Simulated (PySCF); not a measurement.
Molecule: SMILES C[c+]1cc1Cl, [C₄H₄Cl]+.

Geometry (Å), atoms numbered from 1 in this order:
```xyz
9

C    -1.3413   -0.0800   -0.2059
C     0.0712   -0.0510    0.0231
C     1.2674   -0.7093    0.2435
C     1.2711    0.6768    0.1866
Cl    2.0741    2.0823    0.2663
H    -1.8022   -0.9455    0.2717
H    -1.5118   -0.1918   -1.2833
H    -1.8215    0.8484    0.1016
H     1.8066   -1.6240    0.3713
```

Total charge +1.

Geometry GFN2-xTB throughout; GIAO in PySCF, gas phase, one conformer, non-relativistic; equivalent atoms averaged; functional PBE0.

Task: How do the absolute shieldings σ depend on the basis set? (ppm; last column core-seconds on 1 thread of an Intel Xeon 6975P-C, shared host)

Result: 
```tsv
basis set	functions	C2	C4	C3	C1	Cl5	H9	H6/H7/H8	core-s
STO-3G	33	80.1	83.8	90.1	213.8	851.0	22.36	29.00	1.8
pcSseg-1	112	-5.8	-4.9	12.3	171.9	610.2	21.98	28.03	5.1
cc-pVTZ	210	0.6	0.9	19.2	176.0	633.7	22.01	28.28	15
def2-TZVPP	222	-2.1	-1.6	17.4	175.0	595.7	21.96	28.25	15
```

Task: Which nucleus moves most, in ppm?

Result: Cl5 (chlorine bonded to C): from 595.7 ppm with def2-TZVPP to 851.0 ppm with STO-3G. The smallest spread is 0.40 ppm, at H9. Proton shifts span only some 12 ppm, so a few tenths of a ppm matter as much there as several ppm in carbon.

Task: Taking the largest basis, def2-TZVPP (222 functions), as the yardstick, rank the others by their worst heavy-atom deviation.

Result: pcSseg-1 14.4 ppm (112 functions), cc-pVTZ 37.9 ppm (210 functions), STO-3G 255.3 ppm (33 functions).

A small basis that lands close on one nucleus may do so by chance; judge by the trend and by all nuclei.
